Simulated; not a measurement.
C3H6FN can be A, `C=CNCF`, or B, `CC(=N)CF`.

Program: an electronic-structure code. Geometries: PBE0-D4/def2-TZVP. ΔE: electronic, gas phase. CCSD(T)/CBS is the MP2 limit (def2-TZVPP, def2-QZVPP) plus CCSD(T) − MP2 in def2-TZVPP, frozen cores. DFT in def2-TZVPP. B3LYP here is the variant with VWN-RPA as its local correlation; programs differ in this. One conformer a species, not always the lowest.

Question: Which is lower in electronic energy at CCSD(T)/CBS, and by how much? (An estimate is asked.)

Answer: Computed: B, by 26.2 kJ/mol.

Question: Give E(B) − E(A) in kJ/mol with B3LYP, PBE-D4, B3LYP-D4, CCSD/def2-TZVPP, CCSD(T)/def2-TZVPP, r2SCAN-D4, ωB97M-V. (An estimate is asked.)

Answer: The calculation gave: B3LYP -19.9, PBE-D4 -19.7, B3LYP-D4 -19.5, CCSD/def2-TZVPP -29.6, CCSD(T)/def2-TZVPP -29.3, r2SCAN-D4 -22.6, ωB97M-V -24.3. None reverses the order clearly.

Largest T1 diagnostic: 0.012.

Wall times of runs on species here (11 atoms): PBE-D4/def2-TZVPP single point (2 runs), 1.9 s each; PBE0-D4/def2-TZVP vibrational analysis, 3.1 min. They ran on 4 threads of Arm Neoverse V2 (where recorded). Some hosts were shared, so the times are rough. The program was a development build.
